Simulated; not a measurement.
Reaction: C3H8O2 (SMILES COCOC) → CH3O (SMILES C[O], doublet) + C2H5O (SMILES CO[CH2], doublet) (the C-O bond breaks)
Each species at its own B3LYP-D3(BJ)/def2-TZVP minimum, one conformer. For C3H8O2 this is not the lowest (gauche-gauche) conformer, from which the dissociation energy would be somewhat higher.

Total energies in hartree. Radicals and triplets start from unrestricted determinants; spin-orbit coupling is neglected. Cores are frozen in correlated methods. No relativity.

| species | HF/cc-pVTZ | CCSD(T)/cc-pVTZ | HF/cc-pVQZ | CCSD(T)/cc-pVQZ | CCSD(T)/cc-pVDZ | CCSDT(Q)/cc-pVDZ |
|---|---|---|---|---|---|---|
| 1: C3H8O2 (SMILES O(COC)C) | -268.05468 | -269.13319 | -268.07432 | -269.21768 | -268.84293 | -268.84564 |
| 2: CH3O (SMILES C[O], doublet) | -114.46570 | -114.87469 | -114.47449 | -114.91011 | -114.75483 | -114.75595 |
| 3: C2H5O (SMILES O([CH2])C, doublet) | -153.49890 | -154.11356 | -153.51043 | -154.16123 | -153.94833 | -153.95008 |

Problem. Work out the bond dissociation energy (0 K, harmonic B3LYP-D3(BJ) zero-point energies) in kcal/mol: take Hartree-Fock from cc-pVQZ, extrapolate the CCSD(T) correlation energy as X^-3 (X = 3, 4), and add CCSDT(Q) - CCSD(T) in cc-pVDZ. The further terms named in the bracket sum to -0.01112 hartree. 1 hartree = 627.51 kcal/mol.

Solution. 
Species 1: correlation (64·(-1.14336) - 27·(-1.07851))/37 = -1.19068; step -0.00271; E1 = -268.07432 + (-1.19068) + (-0.00271) = -269.26771
Species 2: correlation (64·(-0.43562) - 27·(-0.40899))/37 = -0.45505; step -0.00112; E2 = -114.47449 + (-0.45505) + (-0.00112) = -114.93066
Species 3: correlation (64·(-0.65080) - 27·(-0.61466))/37 = -0.67717; step -0.00175; E3 = -153.51043 + (-0.67717) + (-0.00175) = -154.18935
-1·E1 +1·E2 +1·E3 -0.01112 = 0.13658 hartree = 85.7 kcal/mol.
